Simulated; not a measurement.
System: solid ammonia. Method: PBEsol-D3(BJ) (plane waves, PAW).

Settings: plane-wave cutoff 520 eV, 8×8×8 k mesh, Fermi–Dirac smearing 0.01 eV, scalar-relativistic PAW data made under PBE.

The cell is scaled about its equilibrium volume:

Shape and atoms are relaxed at each volume.

```json
[
 {"V (Å³/atom)": "6.884", "P (GPa)": "0.47", "direct gap at Γ (eV)": "4.636"},
 {"V (Å³/atom)": "7.028", "P (GPa)": "0.21", "direct gap at Γ (eV)": "4.579"},
 {"V (Å³/atom)": "7.171", "P (GPa)": "-0.01", "direct gap at Γ (eV)": "4.525"},
 {"V (Å³/atom)": "7.315", "P (GPa)": "-0.23", "direct gap at Γ (eV)": "4.474"},
 {"V (Å³/atom)": "7.458", "P (GPa)": "-0.42", "direct gap at Γ (eV)": "4.430"}
]
```

A straight line through the gaps at Γ against ln V gives a volume deformation potential dE_g(Γ)/d ln V of -2.6 eV: the gap at Γ widens under compression.

Note: the bulk modulus comes from volumes at which shape and atoms were relaxed.
